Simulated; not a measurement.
Results of PBE (plane waves, PAW) for 1T (CdI2-type) HfTe₂ (structure not from a measured cell).

Numerical settings: plane-wave cutoff 500 eV, scalar-relativistic PAW data made under PBE.

Computed at the level's own relaxed cell.

### Question
Estimate the volume per atom, lattice parameter a and lattice parameter c that the calculation returns.

### Answer

* **volume per atom**: 32.92 Å³/atom
* **lattice parameter a**: 3.976 Å
* **lattice parameter c**: 7.215 Å

Note: the cell comes from a level without a dispersion term, which matters for the spacing of layers, chains or molecules; the relaxation could not lower the start's symmetry, so the cell can be a saddle point above a distorted one; the cell has widely spaced layers and the level no dispersion term, so their spacing and the moduli can rest on weak binding.

Spin–orbit coupling is not included.

The result took around 6 core-minutes (rough).
